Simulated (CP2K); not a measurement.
# PM6 run of C2H4Si (SMILES C1=C[SiH2]1)

Aim: the vertical singlet–triplet gap of C2H4Si at PM6, from 2 runs. 

The results are computed with CP2K 2026.2.

7 further runs of the same task are left out: 3 that didn't finish, 4 set aside as unsound or not needed.

**1. The system as given**

The species is C2H4Si (7 atoms), meant as a singlet with charge 0. As SMILES, `C1=C[SiH2]1`. The shape is that of a GFN2-xTB optimisation.

Bond lengths: C1–C2 1.336 Å, C1–Si3 1.862 Å, C2–Si3 1.862 Å, C1–H4 1.075 Å, C2–H5 1.076 Å, Si3–H6 1.456 Å, Si3–H7 1.455 Å. Some angles: C1–C2–Si3 69.0°, C2–C1–Si3 69.0°, C1–Si3–C2 42.0°, C1–C2–H5 136.1°, Si3–C2–H5 154.9°, C2–C1–H4 136.4°, Si3–C1–H4 154.6°, C1–Si3–H6 120.4°, C1–Si3–H7 120.3°, C2–Si3–H6 120.4°.

**2. Energy and gradient at PM6**

Input file molecule.xyz:

```xyz
7

C     -0.857240    -0.462420    -0.266690
C      0.289800    -0.278880    -0.926820
Si     0.367730     0.480350     0.771730
H     -1.803240    -0.933840    -0.465350
H      0.676040    -0.536720    -1.897210
H      0.234960     1.919810     0.942160
H      1.091950    -0.188290     1.842170
```

Input file gas.inp:

```
&GLOBAL
    PROJECT_NAME gas
    RUN_TYPE ENERGY_FORCE
    PRINT_LEVEL MEDIUM
&END GLOBAL

&FORCE_EVAL
    METHOD QUICKSTEP
    &DFT
        CHARGE 0
        MULTIPLICITY 1
        &QS
            METHOD PM6
            EPS_DEFAULT 1.0E-10
            &SE
                &COULOMB
                    CUTOFF [angstrom] 50
                    RC_RANGE [angstrom] 0
                &END COULOMB
                &EXCHANGE
                    CUTOFF [angstrom] 50
                    RC_RANGE [angstrom] 0
                &END EXCHANGE
            &END SE
        &END QS
        &POISSON
            PERIODIC NONE
            POISSON_SOLVER ANALYTIC
        &END POISSON
        &SCF
            SCF_GUESS ATOMIC
            EPS_SCF 1.0E-06
            MAX_SCF 40
            &OT ON
                MINIMIZER DIIS
                PRECONDITIONER FULL_ALL
            &END OT
            &OUTER_SCF
                EPS_SCF 1.0E-06
                MAX_SCF 5
            &END OUTER_SCF
        &END SCF
        &PRINT
            &MOMENTS
                PERIODIC F
                REFERENCE COM
                MAX_MOMENT 1
            &END MOMENTS
            &MO_CUBES
                NLUMO 1
                NHOMO -1
                WRITE_CUBE F
            &END MO_CUBES
            &HIRSHFELD OFF
            &END HIRSHFELD
        &END PRINT
    &END DFT
    &SUBSYS
        &CELL
            ABC [angstrom] 18.9 18.9 19.7
            PERIODIC NONE
        &END CELL
        &TOPOLOGY
            COORD_FILE_NAME molecule.xyz
            COORD_FILE_FORMAT XYZ
            &CENTER_COORDINATES
            &END CENTER_COORDINATES
        &END TOPOLOGY
    &END SUBSYS
    &PRINT
        &FORCES ON
        &END FORCES
    &END PRINT
&END FORCE_EVAL
```

Run with:

```sh
OMP_NUM_THREADS=1 cp2k.psmp -i gas.inp -o gas.out
```

The program printed:

```text
CP2K| version string:                                       CP2K version 2026.2
[...]
 GLOBAL| Method name                                                        CP2K
[...]
 GLOBAL| Run type                                                   ENERGY_FORCE
[...]
                             - Atoms:                                          7
[...]
                             - Spherical basis functions:                     21
[...]
 Number of electrons:                                                         16
[...]
     1 OT DIIS     0.15E+00    0.0     0.32930128       -10.4009308220 -1.04E+01
[...]
     5 OT DIIS     0.15E+00    0.0     0.00000055       -13.5987178068 -1.67E-10
  *** SCF run converged in     5 steps ***
  Core-core repulsion energy [eV]:                            644.52308763748135
  Core Hamiltonian energy [eV]:                              -576.71160862805993
  Two-electron integral energy [eV]:                         -875.70281841260601
  Electronic energy [eV]:                                   -1014.56301783436311
  Total energy [eV]:                                         -370.03993019688158
  Atomic reference energy [eV]:                               372.37790227907544
  Heat of formation [kcal/mol]:                                53.91492130274427
[...]
 SE_DIPOLE| Moment [Debye]         -0.49603854      -0.65149387      -1.04787560
 SE_DIPOLE| Derivative [a.u.]       0.00000000       0.00000000       0.00000000
 *** WARNING in qs_scf_post_se.F:140 :: Printing of MO cube files not ***
 *** implemented for Semi-Empirical method.                           ***
 ENERGY| Total FORCE_EVAL ( QS ) energy [hartree]            -13.598717806780126
 FORCES| Atomic forces [hartree/bohr]
 FORCES|   Atom     x               y               z               |f|
 FORCES|      1 -1.17637284E-02  6.06548104E-03  2.56881238E-02   2.88973194E-02
 FORCES|      2  2.54539382E-02  1.20214101E-02  3.54847049E-03   2.83726790E-02
 FORCES|      3 -1.62961769E-02 -2.12628875E-02 -3.43741206E-02   4.35804536E-02
 FORCES|      4  5.15408406E-03  1.03297934E-03 -2.68264485E-03   5.90154321E-03
 FORCES|      5 -4.69405202E-03 -5.27078818E-04  3.34590339E-03   5.78852364E-03
 FORCES|      6  8.79149535E-04  1.74172697E-03  1.99943787E-03   2.79361209E-03
 FORCES|      7  1.26678562E-03  9.28368897E-04  2.47482991E-03   2.93110861E-03
 FORCES| Sum     2.11636264E-16 -2.08166817E-17  2.63677968E-16
 FORCES| Total atomic force                                       3.38746680E-16
[...]
```

Wall time 0.5 s (1 thread of Arm Neoverse V2, shared host).

**3. The triplet**

molecule.xyz is that of step 2.

Input file mol.inp:

```
&GLOBAL
   PROJECT_NAME mol
   RUN_TYPE ENERGY_FORCE
   PRINT_LEVEL MEDIUM
&END GLOBAL
&FORCE_EVAL
   METHOD QS
   &DFT
      MULTIPLICITY 3
      LSD T
      &QS
         METHOD PM6
         EPS_DEFAULT 1.0E-10
         &SE
            &COULOMB
               CUTOFF [angstrom] 50
               RC_RANGE [angstrom] 0
            &END COULOMB
            &EXCHANGE
               CUTOFF [angstrom] 50
               RC_RANGE [angstrom] 0
            &END EXCHANGE
         &END SE
      &END QS
      &POISSON
         PERIODIC NONE
         POISSON_SOLVER ANALYTIC
      &END POISSON
      &SCF
         SCF_GUESS ATOMIC
         EPS_SCF 1.0E-06
         MAX_SCF 40
         &OT
            MINIMIZER DIIS
            PRECONDITIONER FULL_SINGLE_INVERSE
         &END OT
         &OUTER_SCF
            EPS_SCF 1.0E-06
            MAX_SCF 5
         &END OUTER_SCF
      &END SCF
      &PRINT
         &MOMENTS
            PERIODIC F
            REFERENCE COM
            MAX_MOMENT 1
         &END MOMENTS
         &MO_CUBES
            NLUMO 5
            NHOMO -1
            WRITE_CUBE F
         &END MO_CUBES
         &HIRSHFELD OFF
         &END HIRSHFELD
      &END PRINT
   &END DFT
   &SUBSYS
      &CELL
         ABC 18.9 18.9 19.7
         PERIODIC NONE
      &END CELL
      &TOPOLOGY
         COORD_FILE_NAME molecule.xyz
         COORD_FILE_FORMAT XYZ
         &CENTER_COORDINATES
         &END CENTER_COORDINATES
      &END TOPOLOGY
   &END SUBSYS
   &PRINT
      &FORCES ON
      &END FORCES
   &END PRINT
&END FORCE_EVAL
```

Run with:

```sh
OMP_NUM_THREADS=1 cp2k.psmp mol.inp > mol.out
```

The program printed:

```text
CP2K| version string:                                       CP2K version 2026.2
[...]
 GLOBAL| Method name                                                        CP2K
[...]
 GLOBAL| Run type                                                   ENERGY_FORCE
[...]
                             - Atoms:                                          7
[...]
                             - Spherical basis functions:                     21
[...]
 Number of electrons:                                                          9
[...]
     1 OT DIIS     0.80E-01    0.0     0.16654052       -10.4908234391 -1.05E+01
[...]
    15 OT DIIS     0.80E-01    0.0     0.00000086       -13.4866517063 -6.34E-10
  *** SCF run converged in    15 steps ***
  Core-core repulsion energy [eV]:                            644.52308763748135
  Core Hamiltonian energy [eV]:                              -573.63747581191501
  Two-electron integral energy [eV]:                         -875.75213668883532
  Electronic energy [eV]:                                   -1011.51354415633273
  Total energy [eV]:                                         -366.99045651885126
  Atomic reference energy [eV]:                               372.37790227907544
  Heat of formation [kcal/mol]:                               124.23746048872208
[...]
 SE_DIPOLE| Moment [Debye]          1.53609742       1.24134276       1.43511721
 SE_DIPOLE| Derivative [a.u.]       0.00000000       0.00000000       0.00000000
 *** WARNING in qs_scf_post_se.F:140 :: Printing of MO cube files not ***
 *** implemented for Semi-Empirical method.                           ***
 ENERGY| Total FORCE_EVAL ( QS ) energy [hartree]            -13.486651706665139
 FORCES| Atomic forces [hartree/bohr]
 FORCES|   Atom     x               y               z               |f|
 FORCES|      1  4.53694398E-02  4.12361329E-03 -3.32787917E-02   5.64169144E-02
 FORCES|      2 -7.71028266E-02 -4.77459877E-02 -3.83732248E-02   9.84734969E-02
 FORCES|      3  3.05917198E-02  2.80425211E-02  3.60546173E-02   5.49742825E-02
 FORCES|      4  1.64911455E-03  4.11296797E-03  7.96218639E-03   9.11221688E-03
 FORCES|      5  1.42071205E-02  9.39981365E-03  8.46896037E-03   1.90242492E-02
 FORCES|      6 -8.71379665E-03  4.29722298E-03  8.14356223E-03   1.26773019E-02
 FORCES|      7 -6.00077140E-03 -2.23015133E-03  1.10226902E-02   1.27468636E-02
 FORCES| Sum    -1.78676518E-16  6.93889390E-18 -1.17961196E-16
 FORCES| Total atomic force                                       2.14215523E-16
[...]
```

Run time: 1.2 s. Hardware: 1 thread of Arm Neoverse V2, shared host.

**4. Summary of results**

Level: PM6.

| quantity | value |
| --- | --- |
| singlet: total energy | -13.59872 Eh |
| singlet: dipole moment | 1.33 D |
| singlet: heat of formation at this unrelaxed shape | 53.9 kcal/mol |
| singlet: largest force on an atom | 2.241 eV/Å |
| triplet: total energy | -13.48665 Eh |
| triplet: dipole moment | 2.44 D |
| triplet: heat of formation at this unrelaxed shape | 124.2 kcal/mol |
| triplet: largest force on an atom | 5.064 eV/Å |
| vertical energy of the triplet above the singlet | 3.049 eV |

At this shape the triplet lies 3.05 eV (70 kcal/mol) above the singlet. The largest force (singlet) is 2.24 eV/Å: the shape isn't a stationary point for this species at this level.
